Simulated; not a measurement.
System: oxygen atom, O, net charge 0, triplet state.

Wanted: ionisation energy (to the quartet state of charge +1; each state is the SCF solution reached for its spin), in eV. Correlated levels leave the core frozen unless marked. Open shells are spin-unrestricted. No spin-orbit coupling. Non-relativistic. CBS(X,Y): correlation extrapolated as X^-3; Hartree-Fock from the larger set. [CCSD(T)-MP2]/basis is that difference in the basis named.

Measured: 13.62 eV (NIST ASD by pymatgen's periodic table); it holds spin-orbit and relativistic effects, which these rows lack, and core correlation, which the frozen-core levels lack.

| level | program | ionisation energy (eV) | error against measurement |
|---|---|---|---|
| HF/aug-cc-pVQZ | unnamed code | 12.02 | -1.60 |
| HF/def2-QZVPPD | unnamed code | 12.02 | -1.60 |
| SVWN5/def2-TZVPD | unnamed code | 13.98 | 0.36 |
| B3LYP/def2-TZVPD | unnamed code | 14.13 | 0.51 |
| PBE0/def2-TZVPD | unnamed code | 13.84 | 0.22 |
| CAM-B3LYP/def2-TZVPD | unnamed code | 14.09 | 0.47 |
| wB97X-V/def2-TZVPD | unnamed code | 13.85 | 0.23 |
| MP2/aug-cc-pVQZ | unnamed code | 13.43 | -0.19 |
| RI-MP2/aug-cc-pVTZ | unnamed code | 13.34 | -0.28 |
| RI-MP2/def2-TZVPPD | unnamed code | 13.28 | -0.34 |
| RI-MP2/def2-QZVPPD | unnamed code | 13.41 | -0.21 |
| RI-MP2/CBS(aug-cc-pVTZ,aug-cc-pVQZ) | unnamed code | 13.51 | -0.11 |
| SCS-MP2/aug-cc-pVTZ | unnamed code | 13.44 | -0.18 |
| SCS-MP2/def2-QZVPPD | unnamed code | 13.53 | -0.09 |
| CCSD/aug-cc-pVDZ | unnamed code | 13.12 | -0.50 |
| CCSD/def2-TZVPPD | unnamed code | 13.32 | -0.30 |
| CCSD(T)/def2-QZVPPD | unnamed code | 13.49 | -0.13 |
| RI-MP2/CBS(aug-cc-pVTZ,aug-cc-pVQZ)+[CCSD(T)-MP2]/aug-cc-pVTZ | unnamed code | 13.59 | -0.03 |
| RI-MP2/CBS(aug-cc-pVTZ,aug-cc-pVQZ)+[CCSD(T)-MP2]/aug-cc-pVQZ | unnamed code | 13.59 | -0.03 |
| RI-MP2/CBS(def2-TZVPPD,def2-QZVPPD)+[CCSD(T)-MP2]/def2-QZVPPD | unnamed code | 13.58 | -0.04 |
| CCSD(T)/CBS(aug-cc-pVTZ,aug-cc-pVQZ) | unnamed code | 13.59 | -0.03 |

The program is an electronic-structure code.
